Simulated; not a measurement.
A run for the program: R-PBE/def2-TZVPPD on H2O (SMILES O) with ghost functions, monomers drawn apart or pushed together. Files ending in .json are basis or fitting sets from the Basis Set Exchange.

Input:
```yaml
crystal:
  periodic: [false, false, false]
  atoms:
    - {symbol: O, position_ang: [0.26080224, -0.08704100, 0.28512645]}
    - {symbol: H, position_ang: [0.83101260, -0.70921163, -0.17930911]}
    - {symbol: H, position_ang: [-0.61837091, -0.21400304, -0.08751087]}
basis:
  gaussian:
    orbitals: def2-TZVPPD.json
    ghost_atoms:
      - {symbol: C, position_ang: [0.83989855, 0.81620027, 4.65871385]}
      - {symbol: S, position_ang: [0.24707833, -0.81033892, 4.08654967]}
      - {symbol: H, position_ang: [0.15109374, 1.60837169, 4.37253797]}
      - {symbol: H, position_ang: [0.88699682, 0.76605097, 5.74520254]}
      - {symbol: H, position_ang: [1.83453539, 1.02995847, 4.27283833]}
      - {symbol: H, position_ang: [0.26335222, -0.53103254, 2.76943234]}
hamiltonian:
  xc: {name: PBE}
scf: {lower_state_search: off}
```

The log:

```
WARN dft: RAYON_NUM_THREADS=1 ignored (pool sized by the plan → 1); use --threads N
Functional definition: PBE
these checks for a lower state are left out or cut short: stability, starts, cluster_reference, orbital_swaps, neighbouring_geometries, increment
integrals: 0.12 GiB planned
981 factors; their error is unknown
mean field: 0.90 GiB planned
mean field evaluation 1: about -2072.8539 eV, gradient 6.0e1 eV
mean field evaluation 2: about -2042.4963 eV, gradient 1.3e2 eV
mean field evaluation 4: about -2078.5054 eV, gradient 1.1e0 eV
mean field evaluation 8: about -2078.5029 eV, gradient 2.3e-1 eV
mean field -2078.50298496 eV, -76.3835758374 hartree, gradient 5.3e-6 eV, S^2 0.000000; 0 other end points of the search recorded, 0 dependent functions left out
reference -2078.50302490 eV, -76.3835773052 hartree; 5, 5 occupied and 225, 225 virtual orbitals, 981 factors
Total energy: -2078.50302490 eV, -76.3835773052 hartree
Checks for a lower state left out: stability, starts, cluster_reference, orbital_swaps, neighbouring_geometries, increment
```

The calculation finished and met its thresholds.

Cost: roughly 1.9 core-seconds.
